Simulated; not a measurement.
# C3H5NO: an energy map over angle C1–O2–C3 and dihedral C1–O2–C3–C4

A grid of calculations on C₃H₅NO, SMILES COCC#N, to see where the energy is lowest and how it rises around there.

The runs use an electronic-structure code; RKS PBE0-D4/def2-TZVP.

**1. The starting structure**

SMILES `COCC#N`, 10 atoms, charge 0, spin multiplicity 1.

Atoms are counted from 1 here; the program's logs count them from 0.

Bond lengths: C1–O2 1.411 Å, C1–H6 1.117 Å, C1–H7 1.106 Å, C1–H8 1.117 Å, O2–C3 1.405 Å, C3–C4 1.468 Å, C3–H9 1.121 Å, C3–H10 1.121 Å, C4–N5 1.170 Å. Angles: O2–C1–H6 112.1°, O2–C1–H7 107.2°, O2–C1–H8 112.1°, H6–C1–H7 108.7°, H6–C1–H8 107.9°, H7–C1–H8 108.7°, C1–O2–C3 112.1°, O2–C3–C4 110.1°, O2–C3–H9 112.1°, O2–C3–H10 112.1°, C4–C3–H9 108.0°, C4–C3–H10 108.1°, H9–C3–H10 106.2°, C3–C4–N5 179.1°.

Coordinates:

```
atom    x (Å)    y (Å)    z (Å)
  C1   0.0081  -0.1643  -1.5192
  O2   0.6726  -0.1116  -0.2752
  C3  -0.2155   0.1175   0.7885
  C4   0.5202   0.1616   2.0579
  N5   1.0912   0.1997   3.0782
  H6  -0.5201   0.7917  -1.7547
  H7   0.7773  -0.3447  -2.2937
  H8  -0.7424  -0.9910  -1.5602
  H9  -0.9960  -0.6836   0.8671
 H10  -0.7702   1.0852   0.6746
```

This geometry comes from a loose relaxation at PBE in a small basis, which is not shown.

**2. Relaxing the molecule**

input.yaml reads:

```yaml
crystal:
  periodic: [false, false, false]
  atoms:
    - { symbol: C, position_ang: [0.008105, -0.164303, -1.519219] }
    - { symbol: O, position_ang: [0.67261, -0.11156, -0.275182] }
    - { symbol: C, position_ang: [-0.21549, 0.117533, 0.788537] }
    - { symbol: C, position_ang: [0.520155, 0.161624, 2.05794] }
    - { symbol: "N", position_ang: [1.091186, 0.199668, 3.07822] }
    - { symbol: H, position_ang: [-0.520082, 0.791717, -1.754651] }
    - { symbol: H, position_ang: [0.777276, -0.34473, -2.293705] }
    - { symbol: H, position_ang: [-0.742394, -0.991004, -1.560225] }
    - { symbol: H, position_ang: [-0.995963, -0.683554, 0.867121] }
    - { symbol: H, position_ang: [-0.770203, 1.085209, 0.674563] }
basis:
  gaussian: { orbitals: def2-TZVP }
hamiltonian:
  xc: pbe0
  dispersion: d4
output:
  forces: true
relax:
  f_tol: 0.003
  max_steps: 120
```

The run is started by

```
dft run input.yaml --threads 1 --pin off --max-ram 2560MiB --backend cpu --events-out ev --progress --plain --runs-dir out
```

Standard output, cut to the lines that bear on the results:

```text
Warning: RAYON_NUM_THREADS=1 ignored (pool sized by the plan → 1); use --threads N
[...]
Functional definition: PBE0
[...]
1066 factors; their error is unknown
[...]
mean field -6722.95108760 eV, -247.0638954893 hartree, gradient 5.8e-5 eV, S^2 0.000000; 0 other end points of the search recorded, 0 dependent functions left out
[...]
reference -6722.95111585 eV, -247.0638965276 hartree; 19, 19 occupied and 166, 166 virtual orbitals, 1066 factors
relax step   1: F+E_penalty+E_count = -6723.07734834 eV  Δ(F+E_penalty+E_count) = +0.000e0 eV  max|allowed force component| = 2.186e0 eV/Å  Δτ_max = 0.0000 Å  (30 SCF iters, accepted)
[...]
relax step   6: F+E_penalty+E_count = -6723.14332778 eV  Δ(F+E_penalty+E_count) = -7.732e-6 eV  max|allowed force component| = 1.187e-2 eV/Å  Δτ_max = 0.0019 Å  (35 SCF iters, accepted)
[...]
relax step   7: F+E_penalty+E_count = -6723.14333288 eV  Δ(F+E_penalty+E_count) = -5.097e-6 eV  max|allowed force component| = 1.750e-3 eV/Å  Δτ_max = 0.0011 Å  (34 SCF iters, accepted)
1066 factors; their error is unknown
[...]
mean field -6723.01621121 eV, -247.0662887378 hartree, gradient 1.2e-5 eV, S^2 0.000000; 1 other end points of the search recorded, 0 dependent functions left out
[...]
reference -6723.01623916 eV, -247.0662897651 hartree; 19, 19 occupied and 166, 166 virtual orbitals, 1066 factors
Total energy: -6723.14336084 eV, -247.0709614005 hartree
Atom 0 at     0.002542    -0.162116    -1.509419 Å, force    -0.000552    -0.000013    -0.001166 eV/Å
Atom 1 at     0.669620    -0.111343    -0.272671 Å, force    -0.001508     0.000197     0.000241 eV/Å
Atom 2 at    -0.217302     0.116017     0.780148 Å, force     0.001750    -0.000137     0.001136 eV/Å
Atom 3 at     0.518284     0.160231     2.039227 Å, force     0.000504     0.000110     0.001286 eV/Å
Atom 4 at     1.066266     0.200819     3.047367 Å, force    -0.000156    -0.000009    -0.000377 eV/Å
Atom 5 at    -0.510793     0.783838    -1.727036 Å, force     0.000271     0.000355     0.000111 eV/Å
Atom 6 at     0.758525    -0.341058    -2.272184 Å, force     0.000161    -0.000016     0.000252 eV/Å
Atom 7 at    -0.733419    -0.976623    -1.534673 Å, force     0.000156    -0.000354     0.000190 eV/Å
Atom 8 at    -0.975117    -0.679201     0.851810 Å, force    -0.000283     0.000152    -0.000864 eV/Å
Atom 9 at    -0.753405     1.070034     0.660831 Å, force    -0.000342    -0.000284    -0.000809 eV/Å
Dipole moment:    -0.621022    -0.005711    -0.772816 e Å
```

It took 59 s on 1 thread of Arm Neoverse V1, shared host; peak memory 0.36 GiB.

Step by step:

```
step  energy from step 1 (eV)  largest force component (eV/Å)
   1                   0.0000                          2.1857
   2                  -0.0627                          0.2014
   3                  -0.0659                          0.0243
   4                  -0.0659                          0.0189
   5                  -0.0660                          0.0140
   6                  -0.0660                          0.0119
   7                  -0.0660                          0.0018
```

Bond lengths before and after, largest changes first:

```
  bond  before (Å)  after (Å)  change (Å)
 C4–N5       1.170      1.148      -0.022
C3–H10       1.121      1.101      -0.020
 C3–H9       1.121      1.101      -0.020
 C1–H6       1.117      1.098      -0.019
 C1–H8       1.117      1.098      -0.019
 C1–H7       1.106      1.089      -0.018
 O2–C3       1.405      1.395      -0.009
 C3–C4       1.468      1.459      -0.009
```

**3. Plan of the scan**

First coordinate, angle C1–O2–C3: 9 values from 86.6 to 136.6 °. Second coordinate, dihedral C1–O2–C3–C4: 10 values from −180 to 144 °, periodic.

Nothing else is relaxed (all other coordinates rigid). Energies count from the relaxed molecule at the same level. Points are written as (first, second).

Below, 3 of the grid's runs; all are launched alike.

**4. Grid point (111.6°, −72°)**

input.yaml reads:

```yaml
crystal:
  periodic: [false, false, false]
  atoms:
    - { symbol: C, position_ang: [0.002706, -0.162146, -1.509507] }
    - { symbol: O, position_ang: [0.66962, -0.111343, -0.272671] }
    - { symbol: C, position_ang: [-0.217302, 0.116017, 0.780148] }
    - { symbol: C, position_ang: [-0.68892, 1.495782, 0.733829] }
    - { symbol: "N", position_ang: [-1.079979, 2.575273, 0.726542] }
    - { symbol: H, position_ang: [-0.510613, 0.783797, -1.727208] }
    - { symbol: H, position_ang: [0.758793, -0.341091, -2.272169] }
    - { symbol: H, position_ang: [-0.73324, -0.976664, -1.534844] }
    - { symbol: H, position_ang: [0.26072, -0.05188, 1.757439] }
    - { symbol: H, position_ang: [-1.092657, -0.549169, 0.72471] }
basis:
  gaussian: { orbitals: def2-TZVP }
hamiltonian:
  xc: pbe0
  dispersion: d4
output:
  forces: true
```

The run is started by

```
dft run input.yaml --threads 1 --pin off --max-ram 2560MiB --backend cpu --events-out ev --progress --plain --runs-dir out
```

Standard output, cut to the lines that bear on the results:

```text
Warning: RAYON_NUM_THREADS=1 ignored (pool sized by the plan → 1); use --threads N
[...]
[... 1 set-up line as earlier in the session ...]
[...]
1066 factors; their error is unknown
[...]
mean field -6723.03402599 eV, -247.0669434188 hartree, gradient 4.3e-5 eV, S^2 0.000000; 0 other end points of the search recorded, 0 dependent functions left out
[...]
reference -6723.03405250 eV, -247.0669443933 hartree; 19, 19 occupied and 166, 166 virtual orbitals, 1066 factors
Total energy: -6723.17048009 eV, -247.0719580148 hartree
Atom 0 at     0.002706    -0.162146    -1.509507 Å, force    -0.002667     0.055094    -0.203435 eV/Å
Atom 1 at     0.669620    -0.111343    -0.272671 Å, force     0.131935    -0.382203     0.325136 eV/Å
Atom 2 at    -0.217302     0.116017     0.780148 Å, force    -0.012321     0.018206    -0.044559 eV/Å
Atom 3 at    -0.688920     1.495782     0.733829 Å, force    -0.368213     0.227898     0.389541 eV/Å
Atom 4 at    -1.079979     2.575273     0.726542 Å, force     0.014149     0.132584    -0.094760 eV/Å
Atom 5 at    -0.510613     0.783797    -1.727208 Å, force     0.031784    -0.028973    -0.012403 eV/Å
Atom 6 at     0.758793    -0.341091    -2.272169 Å, force     0.002917     0.006401    -0.002353 eV/Å
Atom 7 at    -0.733240    -0.976664    -1.534844 Å, force     0.016277    -0.006017     0.029938 eV/Å
Atom 8 at     0.260720    -0.051880     1.757439 Å, force     0.157112    -0.026113    -0.411740 eV/Å
Atom 9 at    -1.092657    -0.549169     0.724710 Å, force     0.029027     0.003123     0.024634 eV/Å
Dipole moment:    -0.002745    -0.699636    -0.090932 e Å
```

It took 7.4 s on 1 thread of Arm Neoverse V1, shared host; peak memory 0.36 GiB.

On the map this point reads −2.6 kJ/mol.

**5. Grid point (136.6°, 144°)**

input.yaml reads:

```yaml
crystal:
  periodic: [false, false, false]
  atoms:
    - { symbol: C, position_ang: [0.583054, -0.253032, -1.668933] }
    - { symbol: O, position_ang: [0.66962, -0.111343, -0.272671] }
    - { symbol: C, position_ang: [-0.217302, 0.116017, 0.780148] }
    - { symbol: C, position_ang: [0.217544, -0.629407, 1.956401] }
    - { symbol: "N", position_ang: [0.531585, -1.203055, 2.90011] }
    - { symbol: H, position_ang: [0.175904, 0.651869, -2.139126] }
    - { symbol: H, position_ang: [1.594357, -0.420982, -2.035541] }
    - { symbol: H, position_ang: [-0.046699, -1.108585, -1.94667] }
    - { symbol: H, position_ang: [-1.239217, -0.205572, 0.527044] }
    - { symbol: H, position_ang: [-0.265955, 1.182863, 1.047106] }
basis:
  gaussian: { orbitals: def2-TZVP }
hamiltonian:
  xc: pbe0
  dispersion: d4
output:
  forces: true
```

The run is started by

```
dft run input.yaml --threads 1 --pin off --max-ram 2560MiB --backend cpu --events-out ev --progress --plain --runs-dir out
```

Standard output, cut to the lines that bear on the results:

```text
Warning: RAYON_NUM_THREADS=1 ignored (pool sized by the plan → 1); use --threads N
[...]
[... 1 set-up line as earlier in the session ...]
[...]
1066 factors; their error is unknown
[...]
mean field -6722.54304015 eV, -247.0489000223 hartree, gradient 4.9e-5 eV, S^2 0.000000; 0 other end points of the search recorded, 0 dependent functions left out
[...]
reference -6722.54306940 eV, -247.0489010972 hartree; 19, 19 occupied and 166, 166 virtual orbitals, 1066 factors
Total energy: -6722.66700472 eV, -247.0534556360 hartree
Atom 0 at     0.583054    -0.253032    -1.668933 Å, force    -1.463519     0.260802     0.465156 eV/Å
Atom 1 at     0.669620    -0.111343    -0.272671 Å, force     2.040836    -0.118213     0.836178 eV/Å
Atom 2 at    -0.217302     0.116017     0.780148 Å, force    -0.700251    -0.007310    -1.460862 eV/Å
Atom 3 at     0.217544    -0.629407     1.956401 Å, force     0.024667    -0.067306    -0.023073 eV/Å
Atom 4 at     0.531585    -1.203055     2.900110 Å, force     0.018793    -0.008089     0.032806 eV/Å
Atom 5 at     0.175904     0.651869    -2.139126 Å, force     0.032021    -0.050210    -0.062528 eV/Å
Atom 6 at     1.594357    -0.420982    -2.035541 Å, force     0.034369     0.005921     0.179175 eV/Å
Atom 7 at    -0.046699    -1.108585    -1.946670 Å, force     0.021215     0.026438    -0.048974 eV/Å
Atom 8 at    -1.239217    -0.205572     0.527044 Å, force    -0.033602     0.023089     0.148375 eV/Å
Atom 9 at    -0.265955     1.182863     1.047106 Å, force     0.025472    -0.065122    -0.066253 eV/Å
Dipole moment:    -0.371494     0.381794    -0.778687 e Å
```

Run time: 7.2 s. Hardware: 1 thread of Arm Neoverse V1, shared host; peak memory 0.35 GiB.

Energy on the map's scale: 46 kJ/mol.

**6. Point (124.1°, −180°)**

input.yaml reads:

```yaml
crystal:
  periodic: [false, false, false]
  atoms:
    - { symbol: C, position_ang: [0.283733, -0.209926, -1.621185] }
    - { symbol: O, position_ang: [0.66962, -0.111343, -0.272671] }
    - { symbol: C, position_ang: [-0.217302, 0.116017, 0.780148] }
    - { symbol: C, position_ang: [0.518324, 0.160551, 2.039192] }
    - { symbol: "N", position_ang: [1.066338, 0.201388, 3.047305] }
    - { symbol: H, position_ang: [-0.190381, 0.716595, -1.971147] }
    - { symbol: H, position_ang: [1.188883, -0.387587, -2.199529] }
    - { symbol: H, position_ang: [-0.412991, -1.043863, -1.778738] }
    - { symbol: H, position_ang: [-0.974973, -0.679325, 0.851959] }
    - { symbol: H, position_ang: [-0.75358, 1.069921, 0.660708] }
basis:
  gaussian: { orbitals: def2-TZVP }
hamiltonian:
  xc: pbe0
  dispersion: d4
output:
  forces: true
```

The run is started by

```
dft run input.yaml --threads 1 --pin off --max-ram 2560MiB --backend cpu --events-out ev --progress --plain --runs-dir out
```

Standard output, cut to the lines that bear on the results:

```text
Warning: RAYON_NUM_THREADS=1 ignored (pool sized by the plan → 1); use --threads N
[...]
[... 1 set-up line as earlier in the session ...]
[...]
1066 factors; their error is unknown
[...]
mean field -6722.87904462 eV, -247.0612479587 hartree, gradient 5.6e-5 eV, S^2 0.000000; 0 other end points of the search recorded, 0 dependent functions left out
[...]
reference -6722.87907329 eV, -247.0612490123 hartree; 19, 19 occupied and 166, 166 virtual orbitals, 1066 factors
Total energy: -6723.00411318 eV, -247.0658441436 hartree
Atom 0 at     0.283733    -0.209926    -1.621185 Å, force    -0.850031     0.167544     0.548811 eV/Å
Atom 1 at     0.669620    -0.111343    -0.272671 Å, force     1.298731    -0.126814     0.342905 eV/Å
Atom 2 at    -0.217302     0.116017     0.780148 Å, force    -0.500517    -0.037224    -0.919476 eV/Å
Atom 3 at     0.518324     0.160551     2.039192 Å, force     0.076299    -0.022314    -0.115997 eV/Å
Atom 4 at     1.066338     0.201388     3.047305 Å, force    -0.016610     0.002775     0.006053 eV/Å
Atom 5 at    -0.190381     0.716595    -1.971147 Å, force    -0.002918    -0.015691    -0.035901 eV/Å
Atom 6 at     1.188883    -0.387587    -2.199529 Å, force     0.042211     0.007658     0.119137 eV/Å
Atom 7 at    -0.412991    -1.043863    -1.778738 Å, force     0.000065     0.007941    -0.038512 eV/Å
Atom 8 at    -0.974973    -0.679325     0.851959 Å, force    -0.022638     0.015986     0.045601 eV/Å
Atom 9 at    -0.753580     1.069921     0.660708 Å, force    -0.024591     0.000139     0.047378 eV/Å
Dipole moment:    -0.571623    -0.014802    -0.797261 e Å
```

Wall time 6.8 s (1 thread of Arm Neoverse V1, shared host); peak memory 0.35 GiB.

On the map this point reads 13 kJ/mol.

**7. All points together**

66 points were computed, 24 more follow by symmetry. Energies in kJ/mol, from the relaxed molecule at the same level:

| dihedral C1–O2–C3–C4 (°) ↓, angle C1–O2–C3 (°) → | 86.6 | 92.8 | 99.1 | 105.3 | 111.6 | 117.8 | 124.1 | 130.3 | 136.6 |
| --- | --- | --- | --- | --- | --- | --- | --- | --- | --- |
| 144 | 140 | 73 | 33 | 13 | 5 | 7 | 16 | 29 | 46 |
| 108 | 152 | 80 | 37 | 15 | 6 | 7 | 15 | 28 | 45 |
| 72 | 135 | 65 | 25 | 5 | −3 | 0 | 9 | 23 | 41 |
| 36 | 275 | 151 | 73 | 31 | 11 | 7 | 12 | 25 | 42 |
| 0 | 394 | 230 | 122 | 61 | 29 | 17 | 19 | 29 | 45 |
| −36 | 275 | 151 | 73 | 31 | 11 | 7 | 12 | 25 | 42 |
| −72 | 135 | 65 | 25 | 5 | −3 | 0 | 9 | 23 | 41 |
| −108 | 152 | 80 | 37 | 15 | 6 | 7 | 15 | 28 | 45 |
| −144 | 140 | 73 | 33 | 13 | 5 | 7 | 16 | 29 | 46 |
| −180 | 110 | 53 | 20 | 5 | 0 | 4 | 13 | 28 | 45 |

On the same grid, dipole moment (D):

| dihedral C1–O2–C3–C4 (°) ↓, angle C1–O2–C3 (°) → | 86.6 | 92.8 | 99.1 | 105.3 | 111.6 | 117.8 | 124.1 | 130.3 | 136.6 |
| --- | --- | --- | --- | --- | --- | --- | --- | --- | --- |
| 144 | 4.69 | 4.67 | 4.66 | 4.65 | 4.64 | 4.63 | 4.61 | 4.58 | 4.53 |
| 108 | 4.15 | 4.16 | 4.18 | 4.19 | 4.20 | 4.21 | 4.21 | 4.20 | 4.18 |
| 72 | 3.27 | 3.28 | 3.31 | 3.35 | 3.39 | 3.43 | 3.48 | 3.53 | 3.58 |
| 36 | 2.39 | 2.36 | 2.39 | 2.45 | 2.54 | 2.63 | 2.74 | 2.86 | 2.98 |
| 0 | 2.34 | 2.14 | 2.08 | 2.10 | 2.18 | 2.29 | 2.42 | 2.57 | 2.73 |
| −36 | 2.39 | 2.36 | 2.39 | 2.45 | 2.54 | 2.63 | 2.74 | 2.86 | 2.98 |
| −72 | 3.27 | 3.28 | 3.31 | 3.35 | 3.39 | 3.43 | 3.48 | 3.53 | 3.58 |
| −108 | 4.15 | 4.16 | 4.18 | 4.19 | 4.20 | 4.21 | 4.21 | 4.20 | 4.18 |
| −144 | 4.69 | 4.67 | 4.66 | 4.65 | 4.64 | 4.63 | 4.61 | 4.58 | 4.53 |
| −180 | 4.87 | 4.83 | 4.80 | 4.78 | 4.76 | 4.74 | 4.71 | 4.68 | 4.63 |

Energy (kJ/mol) at eleven even steps along the easiest path on the interpolated surface, from its minimum near (111.6°, −72°): −3, −2, 1, 3, 6, 7, 6, 5, 3, 2, 0.

**8. Outcome**

```
               quantity                                                                    value
           lowest point                                              (111.6°, −72°), −2.6 kJ/mol
 highest computed point                                 (86.6°, 0°), 396 kJ/mol above the lowest
      dipole moment (D)  2.08 at (99.1°, 0°) to 4.87 at (86.6°, −180°); 3.39 at the lowest point
time for the whole task                                         9.5 min on 1 thread, shared host
```

The lowest computed point is at (111.6°, −72°), −2.6 kJ/mol from the relaxed molecule at the same level; the map holds 2 wells of about this depth. A higher local minimum lies near (111.6°, −180°) (2.6 kJ/mol above the lowest at that grid point). The highest computed point, (86.6°, 0°), lies 396 kJ/mol above the lowest. On the interpolated surface the easiest way out of the lowest well to the well at (111.6°, −180°) passes a barrier of about 9.6 kJ/mol. Round the minimum the valley is somewhat tilted: raising angle C1–O2–C3 shifts the best value of dihedral C1–O2–C3–C4 upwards (coupling k₁₂/√(k₁₁k₂₂) about −0.2). 
